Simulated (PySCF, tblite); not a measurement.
# C4H8O− (doublet): geometry, infrared bands and EPR parameters

What infrared bands and EPR parameters should C4H8O− (doublet) (`[CH2-][CH]CCO`) show?

The runs use tblite 0.8.0 and PySCF 2.14.0, with density-fitted response routines of our own; the level of theory stands in each step. All values are computed, except where a source is named. Atoms count from 0, in the outputs and in this text.

## Step 1: The starting structure

13 atoms, charge -1, multiplicity 2; geometry from: force field or distance geometry start.

Bonds of the start (Å): C0–C1 1.42, C1–C2 1.52, C2–C3 1.53, C3–O4 1.41, C0–H5 1.08, C0–H6 1.09, C1–H7 1.07, C2–H8 1.09, C2–H9 1.10, C3–H10 1.09, C3–H11 1.10, O4–H12 0.98.

## Step 2: Geometry optimisation with GFN2-xTB

Job settings and geometry (Å):

```
{"job": {"kind": "relax", "xc": "GFN2-xTB", "basis": "xTB"}, "charge": -1, "multiplicity": 2}
C     -1.681800     1.091200    -0.055200
C     -1.055800    -0.164700    -0.283800
C      0.073600    -0.646600     0.613800
C      1.415700    -0.606400    -0.111100
O      1.873500     0.721300    -0.270600
H     -1.404100     1.728900     0.771800
H     -2.501000     1.407800    -0.706700
H     -1.373500    -0.782200    -1.099600
H      0.118600    -0.039200     1.523200
H     -0.162900    -1.673700     0.917200
H      1.368300    -1.102000    -1.084600
H      2.160800    -1.141400     0.502000
H      1.164200     1.207500    -0.734200
```

Command:

```sh
$ OMP_NUM_THREADS=1 python probes_run.py task.json out
```

One launch serves the whole session: the jobs run in the order shown.

The log of the run:

```text
step      E/eV     max force
  0    -455.51640    2.046
  1    -455.59651    0.734
  2    -455.62539    0.528
  3    -455.65341    0.433
  4    -455.66895    0.479
  5    -455.68807    0.455
  6    -455.71372    0.529
  7    -455.74145    0.577
  8    -455.76918    0.585
  9    -455.80468    0.662
 10    -455.83598    0.486
 11    -455.85546    0.314
 12    -455.86616    0.241
 13    -455.87323    0.322
 14    -455.88020    0.295
 15    -455.88636    0.177
 16    -455.89092    0.195
 17    -455.89497    0.218
 18    -455.90416    0.302
 19    -455.91554    0.397
 20    -455.93003    0.357
 21    -455.94606    0.468
 22    -455.96873    0.527
 23    -455.99955    0.478
 24    -456.03438    0.663
 25    -456.07042    0.795
 26    -456.12239    0.877
 27    -456.13466    2.307
 28    -456.28024    1.828
 29    -456.48630    1.505
 30    -456.42156    4.770
 31    -456.75538    1.274
 32    -456.85855    1.855
 33    -456.92431    0.690
 34    -456.96817    0.543
 35    -457.01799    0.483
 36    -457.06609    0.494
 37    -457.08662    0.352
 38    -457.10347    0.320
 39    -457.11683    0.251
 40    -457.12565    0.198
 41    -457.12999    0.172
 42    -457.13319    0.170
 43    -457.13701    0.193
 44    -457.14046    0.144
 45    -457.14295    0.120
 46    -457.14465    0.113
 47    -457.14597    0.092
 48    -457.14700    0.073
 49    -457.14769    0.065
 50    -457.14817    0.059
 51    -457.14860    0.071
 52    -457.14898    0.062
 53    -457.14932    0.052
 54    -457.14967    0.056
 55    -457.15010    0.079
 56    -457.15064    0.088
 57    -457.15124    0.063
 58    -457.15178    0.056
 59    -457.15224    0.049
 60    -457.15264    0.056
 61    -457.15297    0.042
 62    -457.15322    0.041
 63    -457.15343    0.041
 64    -457.15367    0.049
 65    -457.15399    0.048
 66    -457.15439    0.050
 67    -457.15482    0.062
 68    -457.15520    0.061
 69    -457.15551    0.047
 70    -457.15575    0.031
 71    -457.15591    0.022
 72    -457.15604    0.031
 73    -457.15612    0.027
 74    -457.15617    0.016
 75    -457.15620    0.011
 76    -457.15622    0.010
 77    -457.15623    0.008
```

Along the way: (not every step is listed)

```csv
step,energy from step 0 (eV),largest force (eV/Å)
0,0.0000,2.0463
1,-0.0801,0.7336
2,-0.1090,0.5282
3,-0.1370,0.4327
4,-0.1526,0.4788
5,-0.1717,0.4548
6,-0.1973,0.5286
7,-0.2251,0.5766
8,-0.2528,0.5846
14,-0.3638,0.2951
20,-0.4136,0.3567
26,-0.6060,0.8775
32,-1.3422,1.8546
38,-1.5871,0.3196
44,-1.6241,0.1442
50,-1.6318,0.0586
56,-1.6342,0.0885
62,-1.6368,0.0411
68,-1.6388,0.0615
72,-1.6396,0.0312
73,-1.6397,0.0271
74,-1.6398,0.0157
75,-1.6398,0.0107
76,-1.6398,0.0102
77,-1.6398,0.0079
```

Distances of close pairs at the start and the end, largest changes first:

```csv
bond,before (Å),after (Å),change (Å)
C0–H12,2.928,1.108,-1.820
O4–H12,0.977,1.976,+0.999
C3–O4,1.413,1.305,-0.108
C2–C3,1.526,1.623,+0.098
C0–C1,1.422,1.492,+0.070
C1–C2,1.521,1.466,-0.055
C3–H10,1.093,1.133,+0.040
C3–H11,1.103,1.134,+0.030
```

The next job starts from the end point, and lists it.

## Step 3: Vibrational analysis with GFN2-xTB

Job settings and geometry (Å):

```
{"job": {"kind": "ir", "xc": "GFN2-xTB", "basis": "xTB"}, "charge": -1, "multiplicity": 2}
C     -1.121494     1.205998    -0.237052
C     -1.124145    -0.272452    -0.039197
C      0.057946    -0.770440     0.671320
C      1.430272    -0.513682    -0.157143
O      1.734711     0.736045    -0.378096
H     -1.361412     1.737368     0.690996
H     -1.817718     1.532915    -1.012312
H     -1.428305    -0.859166    -0.905412
H      0.192275    -0.244149     1.621285
H      0.006472    -1.849506     0.861040
H      1.313633    -1.135127    -1.097317
H      2.199079    -1.060926     0.471043
H     -0.085701     1.493609    -0.506883
```

The log of the run:

```text
mode    cm-1     km/mol
  1     143.1      9.62
  2     184.0     20.74
  3     288.6      2.46
  4     308.1      1.76
  5     392.7      0.87
  6     494.5      5.16
  7     666.9    116.75
  8     737.3     14.90
  9     886.8      2.96
 10     942.5      6.94
 11     986.1      1.03
 12    1050.4     29.49
 13    1080.4     17.87
 14    1170.6     10.30
 15    1205.1     60.94
 16    1227.8     15.76
 17    1271.8     84.04
 18    1285.4      6.15
 19    1324.6     44.56
 20    1360.9     49.67
 21    1391.7      0.09
 22    1471.7      3.44
 23    1480.6      4.94
 24    1510.1     79.99
 25    1510.7     41.42
 26    2336.3    480.69
 27    2486.5    457.68
 28    2740.9     23.17
 29    2884.5    169.46
 30    2900.3     99.05
 31    2923.0    119.58
 32    2936.9    196.48
 33    2964.3    216.87
```

The strongest bands and the atoms that carry them (share of the mass-weighted mode):

```csv
cm⁻¹,km/mol,atoms
667,116.8,"H7 56 %, C1 26 %"
2336,480.7,"H11 55 %, H10 37 %"
2486,457.7,"H10 58 %, H11 39 %"
2884,169.5,H9 89 %
2900,99.0,H5 88 %
2923,119.6,H8 89 %
2937,196.5,"H7 76 %, H6 14 %"
2964,216.9,"H6 78 %, H7 14 %"
```

The optimised geometry no longer has the bonds of the starting formula, so what follows describes that rearranged structure.

## Step 4: EPR parameters: B3LYP/pcH-1

Settings changed since step 3:

```diff
@@ -1,2 +1,2 @@
-{"job": {"kind": "ir", "xc": "GFN2-xTB", "basis": "xTB"}, "charge": -1, "multiplicity": 2}
+{"job": {"kind": "epr", "basis": "pcH-1"}, "charge": -1, "multiplicity": 2}
 C     -1.121494     1.205998    -0.237052
```

Level: UKS B3LYP, pcH-1 on C H O, non-relativistic, mean-field spin-orbit, GIAO.

The log of the run:

```text
UKS, coarse grid
  cycle   1  E = -232.17850027  |g| = 7.35e-01
  cycle   2  E = -228.27730486  |g| = 2.28e+00
  cycle   3  E = -232.30846621  |g| = 4.15e-01
  cycle   4  E = -232.39380431  |g| = 1.93e-01
  cycle   5  E = -232.41261721  |g| = 3.51e-02
  cycle   6  E = -232.41309801  |g| = 1.70e-02
  cycle   7  E = -232.41323152  |g| = 5.49e-03
  cycle   8  E = -232.41324365  |g| = 1.58e-03
  cycle   9  E = -232.41324515  |g| = 7.29e-04
UKS, final grid
  cycle   1  E = -232.41321424  |g| = 1.01e-03
  cycle   2  E = -232.41321333  |g| = 1.83e-03
  cycle   3  E = -232.41321468  |g| = 3.54e-04
  cycle   4  E = -232.41321474  |g| = 5.84e-05
  cycle   5  E = -232.41321474  |g| = 3.24e-05
  cycle   6  E = -232.41321474  |g| = 9.18e-06
E = -232.41321474 Eh   <S^2> = 0.7548 (exact 0.7500)
g shifts (ppm)      1          2          3
  rmc          -167       -167       -167
  gc              2         31         21
  oz_so          -5        708       1675
  total        -170        572       1530
hyperfine (MHz)  atom isotope    a_iso     a_fc   dipolar eigenvalues
    0   13C     -25.62     -25.62     -4.90     -3.00      7.89
    1   13C     147.90     147.90    -62.36    -61.85    124.21
    2   13C     -31.36     -31.36     -6.31     -5.21     11.52
    3   13C      56.74      56.74     -7.93     -6.49     14.42
    4   17O     -12.00     -12.00    -39.33     19.42     19.92
    5    1H      61.92      61.92     -4.30     -3.83      8.13
    6    1H       2.50       2.50     -4.64     -2.53      7.17
    7    1H     -23.61     -23.61    -28.90     -0.85     29.75
    8    1H      24.90      24.90     -4.76     -2.20      6.96
    9    1H      22.51      22.51     -5.13     -2.22      7.36
   10    1H      -3.81      -3.81     -4.49     -1.72      6.21
   11    1H      63.30      63.30     -3.05     -1.10      4.16
   12    1H     108.55     108.55     -7.87      1.25      6.62
```

Run time: 28 s. Hardware: 1 thread of Arm Neoverse V1, shared host; peak memory 0.74 GiB.

Principal g values 2.00215, 2.00289, 2.00385; g(iso) = 2.00296, against 2.00232 for a free electron.

Hyperfine couplings, nucleus by nucleus at this fixed geometry (no averaging over rotations):

```csv
nuclei,isotope,a(iso) (MHz),"a(iso) (G, at g = 2.0023)",largest dipolar term (MHz)
C1,13C,147.9,52.8,124.2
H12,1H,108.5,38.7,-7.9
H11,1H,63.3,22.6,4.2
H5,1H,61.9,22.1,8.1
C3,13C,56.7,20.2,14.4
C2,13C,-31.4,-11.2,11.5
C0,13C,-25.6,-9.1,7.9
H8,1H,24.9,8.9,7.0
H7,1H,-23.6,-8.4,29.8
H9,1H,22.5,8.0,7.4
O4,17O,-12.0,-4.3,-39.3
H10,1H,-3.8,-1.4,6.2
H6,1H,2.5,0.9,7.2
```

Mulliken spin populations:

C0 -0.05; C1 0.84; C2 -0.06; C3 0.03; O4 0.12; H5 0.03; H6 0.00; H7 -0.03; H8 0.02; H9 0.01; H10 0.01; H11 0.05; H12 0.03

Orbitals, density, ELF and potential are computed afterwards from the orbital file.

ELF in a plane through or near 7 of the atoms.

Ten even steps from ' ' (0.00) to '@' (1.00):
```
                                                        
                                                        
                                                        
                ..--====--....                          
                --**######++--                          
                --**%%==**%%++..::##++::                
        ..::......==##::++%%==--%%@@%%==..              
      ::++%%@@%%**++######==..**@@@@%%++--::..          
      ==%%@@@@@@@@==..++==    ++%%%%--++****==..        
      ==%%@@@@@@@@**==%%**....--**::%%::####++::        
      ::++%%@@%%====%%%%##****++%%%%--++**++--..        
        ..::..    ..**--::%%%%::--%%**--::::..          
                --##@@##==%%%%::--##++::                
              ::@@@@@@@@##==**%%%%%%##==                
              ==@@@@@@@@**..--##%%%%##++..              
              ::##@@@@**..  ..==**##++--                
                ..----..      ..::--..                  
                                                        
                                                        
                                                        
```
The map spans 10.2 Å across and 8.7 Å up, centred on the molecule. Atoms in the plane (x, y in Å): C0 (1.6, 0.2), C1 (0.7, -0.9), C3 (-1.4, 0.6), O4 (-0.8, 1.7), H9 (-1.3, -1.6), H11 (-2.4, 0.5), H12 (1.1, 1.2).

log10 of the density (e/Å³) in the same plane.

Ten even steps from '0' (-4.0) to '9' (1.5):
```
0000000000000000000000000000
0000000000111000000000000000
0000000022333321100000000000
0000001234555443221100000000
0000012345666554333221100000
0001223456898765554433211000
0012344566898766665544321000
0123345667777656777655432100
0123456777976556777766533100
0123456777776656789776543110
0113345666777777777766433100
0012334456778778776655432100
0001223456777777876544321000
0000123456776667765443210000
0000013355665555654432100000
0000012334444444443321000000
0000001223333333332210000000
0000000111222112211000000000
0000000000000000000000000000
0000000000000000000000000000
```
The map spans 10.2 Å across and 8.7 Å up, centred on the molecule. Atoms in the plane (x, y in Å): C0 (1.6, 0.2), C1 (0.7, -0.9), C3 (-1.4, 0.6), O4 (-0.8, 1.7), H9 (-1.3, -1.6), H11 (-2.4, 0.5), H12 (1.1, 1.2).

On the surface of density 0.002 e/bohr³ the electrostatic potential runs from -6.71 V near O4 to -3.25 V near H6.

The spin density lies nearest to C1 55 %; O4 10 %; H7 8 %.

## Step 5: Results

| quantity | value |
| --- | --- |
| strongest single infrared mode (GFN2-xTB) | 2336 cm⁻¹, 481 km/mol |
| zero-point energy (GFN2-xTB) | 66.5 kcal/mol |
| g(iso) (B3LYP) | 2.00296 |
| ⟨S²⟩ | 0.755 (exact 0.75) |
| largest a(iso) | 13C on C1, 147.9 MHz |

Over 77 steps the energy fell by 1.640 eV; of the close pairs, C0–H12 changed most, 2.928 to 1.108 Å. All 33 modes are real, so the xTB geometry is a minimum. The strongest single mode, at 2336 cm⁻¹, moves mainly H11 and H10. GFN2-xTB is a fitted tight-binding method: band positions and strengths are rough. Its intensities can rank the bands wrongly. The structure rearranged or came apart on optimisation; the results belong to the end geometry, not to the formula as drawn. C1 carries the largest spin population, 0.84 e. The isotropic g lies 0.6 ppt above the free-electron value. The records flag this anion as possibly unbound in the gas phase, so the basis may hold the extra electron.
